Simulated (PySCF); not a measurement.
Someone meant to run CCSD/6-31G (PySCF) on H3N, charge -1, doublet, at the geometry of the source list (a state made from the parent by changing its charge; the spin is typed, not shown lowest) (in this run its highest filled SCF level lies above zero, so its values depend strongly on the basis, on diffuse functions most of all).

PySCF was given this input:
```python
from pyscf import gto, scf, cc

mol = gto.Mole()
mol.atom = '''
N 
H  1 1.012867
H  1 1.012859 2 107.585716
H  1 1.012870 3 107.582142 2 115.648352
'''
mol.basis = '6-3g1'
mol.charge = -1
mol.spin = 1
mol.verbose = 5
mol.build()

mf = scf.UHF(mol)
mf.kernel()

mycc = cc.CCSD(mf)
mycc.kernel()
print('E(CCSD) = %.10f' % mycc.e_tot)
mf.analyze()
```

It wrote (shortened):

```
Traceback (most recent call last):
  File "site-packages/pyscf/gto/basis/__init__.py", line 695, in load
  File "site-packages/basis_set_exchange/api.py", line 213, in get_basis
  File "site-packages/basis_set_exchange/api.py", line 84, in _get_basis_metadata
KeyError: 'Basis set 6-3g1 does not exist'

During handling of the above exception, another exception occurred:

Traceback (most recent call last):
  File "input.py", line 14, in <module>
  File "site-packages/pyscf/gto/mole.py", line 2563, in build
  File "site-packages/pyscf/gto/mole.py", line 458, in format_basis
  File "site-packages/pyscf/gto/mole.py", line 493, in converter
  File "site-packages/pyscf/gto/mole.py", line 486, in load
  File "site-packages/pyscf/gto/basis/__init__.py", line 698, in load
pyscf.lib.exceptions.BasisNotFoundError: 6-3g1
```

Q: Find the mistake and give the fix.

A: The basis name is misspelt as 6-3g1. The program stops before any SCF cycle: `pyscf.lib.exceptions.BasisNotFoundError: 6-3g1`. Mend: type 6-31G.
```diff
 '''
-mol.basis = '6-3g1'
+mol.basis = '6-31g'
 mol.charge = -1
```
The mended run converges to -56.09230 Eh.
